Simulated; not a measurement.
Born–Oppenheimer molecular dynamics of CH3Cl + Cl (6 atoms, charge -1, multiplicity 1). It starts from a relaxed structure.

The calculation used RKS B3LYP-D4/6-31G*.

* ensemble: NVT, Langevin thermostat
* time step: 0.5 fs
* steps asked: 500
* set temperature: 500 K
* friction: 0.005 /fs
* seed: 547372

Frames 2.5 fs apart, positions in Å, forces in eV/Å.

Velocities at 195.0 fs (Å/ps):

```
Cl -1.42 -4.38 -0.09
C 1.58 -2.89 1.11
Cl 5.33 5.55 -4.08
H -11.87 1.38 -36.05
H -3.26 1.12 23.23
H -21.62 26.57 -4.13
```

```xyz
6
Properties=species:S:1:pos:R:3:forces:R:3 time_fs=195.0 energy_less_start_eV=0.243 T=454
Cl -0.387 0.051 -2.735 -0.05 -0.03 -0.12
C -0.050 -0.240 0.290 1.05 1.03 -0.90
Cl 0.413 -0.177 2.059 0.11 -0.29 -0.02
H 0.750 -0.473 -0.444 -0.13 0.39 0.91
H -0.530 0.684 0.041 0.43 0.97 -0.11
H -0.830 -0.892 0.086 -1.41 -2.07 0.25
6
Properties=species:S:1:pos:R:3:forces:R:3 time_fs=197.5 energy_less_start_eV=0.259 T=424
Cl -0.390 0.041 -2.735 -0.04 -0.03 -0.15
C -0.044 -0.244 0.291 -1.14 0.57 -1.51
Cl 0.428 -0.163 2.049 0.27 -0.46 0.10
H 0.722 -0.455 -0.499 -0.24 0.26 1.16
H -0.526 0.712 0.092 0.70 0.36 -0.20
H -0.911 -0.882 0.085 0.45 -0.71 0.60
6
Properties=species:S:1:pos:R:3:forces:R:3 time_fs=200.0 energy_less_start_eV=0.281 T=381
Cl -0.391 0.032 -2.735 -0.03 -0.02 -0.15
C -0.043 -0.245 0.285 -3.25 0.87 -0.73
Cl 0.445 -0.151 2.040 0.44 -0.55 0.25
H 0.690 -0.415 -0.495 0.55 -0.22 0.35
H -0.485 0.762 0.128 0.58 -0.55 -0.29
H -0.965 -0.914 0.117 1.71 0.47 0.56
6
Properties=species:S:1:pos:R:3:forces:R:3 time_fs=202.5 energy_less_start_eV=0.184 T=509
Cl -0.392 0.023 -2.733 -0.03 -0.01 -0.13
C -0.056 -0.243 0.275 -1.89 1.48 0.30
Cl 0.463 -0.141 2.031 0.51 -0.55 0.46
H 0.696 -0.381 -0.465 0.90 -0.62 -0.20
H -0.407 0.786 0.142 -0.16 -0.39 -0.45
H -0.923 -0.919 0.185 0.67 0.09 0.02
6
Properties=species:S:1:pos:R:3:forces:R:3 time_fs=205.0 energy_less_start_eV=0.215 T=442
Cl -0.394 0.016 -2.731 -0.03 -0.01 -0.10
C -0.079 -0.236 0.265 2.07 1.58 0.19
Cl 0.482 -0.134 2.023 0.47 -0.40 0.71
H 0.751 -0.387 -0.427 -0.14 -0.61 0.28
H -0.344 0.781 0.130 -0.96 0.69 -0.64
H -0.852 -0.925 0.255 -1.41 -1.25 -0.44
6
Properties=species:S:1:pos:R:3:forces:R:3 time_fs=207.5 energy_less_start_eV=0.170 T=468
Cl -0.396 0.010 -2.728 -0.04 -0.01 -0.08
C -0.093 -0.221 0.257 1.77 -0.03 0.11
Cl 0.501 -0.127 2.018 0.34 -0.17 0.82
H 0.798 -0.429 -0.367 -0.86 -0.28 0.33
H -0.341 0.803 0.090 -0.96 0.28 -0.58
H -0.850 -0.992 0.293 -0.25 0.22 -0.60
6
Properties=species:S:1:pos:R:3:forces:R:3 time_fs=210.0 energy_less_start_eV=0.188 T=419
Cl -0.399 0.004 -2.725 -0.05 -0.01 -0.08
C -0.100 -0.207 0.248 0.18 -0.35 0.25
Cl 0.520 -0.120 2.016 0.09 0.07 0.70
H 0.810 -0.484 -0.296 -0.72 0.05 -0.18
H -0.396 0.839 0.011 -0.24 -1.25 -0.10
H -0.863 -1.044 0.297 0.74 1.48 -0.59
6
Properties=species:S:1:pos:R:3:forces:R:3 time_fs=212.5 energy_less_start_eV=0.147 T=480
Cl -0.402 -0.002 -2.721 -0.07 -0.02 -0.09
C -0.107 -0.195 0.237 0.10 -0.03 0.44
Cl 0.538 -0.114 2.015 -0.21 0.25 0.44
H 0.791 -0.535 -0.242 0.04 0.25 -0.78
H -0.461 0.812 -0.081 0.26 -1.10 0.25
H -0.829 -1.020 0.264 -0.12 0.65 -0.26
6
Properties=species:S:1:pos:R:3:forces:R:3 time_fs=215.0 energy_less_start_eV=0.201 T=415
Cl -0.405 -0.008 -2.716 -0.09 -0.03 -0.12
C -0.112 -0.183 0.225 1.33 -0.42 0.61
Cl 0.556 -0.106 2.016 -0.48 0.35 0.01
H 0.767 -0.572 -0.249 0.28 0.50 -0.78
H -0.520 0.735 -0.158 0.25 0.45 0.14
H -0.804 -0.973 0.220 -1.29 -0.86 0.15
6
Properties=species:S:1:pos:R:3:forces:R:3 time_fs=217.5 energy_less_start_eV=0.250 T=405
Cl -0.410 -0.012 -2.710 -0.11 -0.03 -0.18
C -0.110 -0.174 0.212 0.42 -1.71 0.26
Cl 0.575 -0.099 2.017 -0.64 0.40 -0.46
H 0.751 -0.582 -0.300 0.06 0.62 -0.39
H -0.575 0.687 -0.238 0.49 0.82 0.38
H -0.846 -0.973 0.192 -0.23 -0.11 0.39
6
Properties=species:S:1:pos:R:3:forces:R:3 time_fs=220.0 energy_less_start_eV=0.311 T=294
Cl -0.415 -0.014 -2.705 -0.13 -0.02 -0.25
C -0.107 -0.174 0.200 -1.14 -1.45 -0.23
Cl 0.593 -0.091 2.019 -0.64 0.39 -0.81
H 0.731 -0.552 -0.371 0.11 0.35 -0.07
H -0.604 0.687 -0.300 0.95 0.10 1.01
H -0.897 -0.976 0.204 0.86 0.63 0.35
6
Properties=species:S:1:pos:R:3:forces:R:3 time_fs=222.5 energy_less_start_eV=0.286 T=318
Cl -0.422 -0.016 -2.700 -0.13 -0.02 -0.28
C -0.108 -0.179 0.189 -1.01 -0.48 -0.08
Cl 0.609 -0.083 2.021 -0.58 0.35 -0.99
H 0.710 -0.506 -0.430 0.30 -0.05 0.06
H -0.590 0.698 -0.307 0.81 0.03 1.14
H -0.903 -0.947 0.244 0.62 0.18 0.15
```

Of the whole run (250 fs, mean temperature of the second half 436 K): The mean temperature of the second half is 13 % below the set value. A run of 0.25 ps of so small a system gives no equilibrium averages. Limits of this set-up: an anion without diffuse functions, the dipole of an ion depends on the origin.

Run time: 10 min on 1 thread of Arm Neoverse V1, with other jobs on the host, peak memory 0.1 GiB.
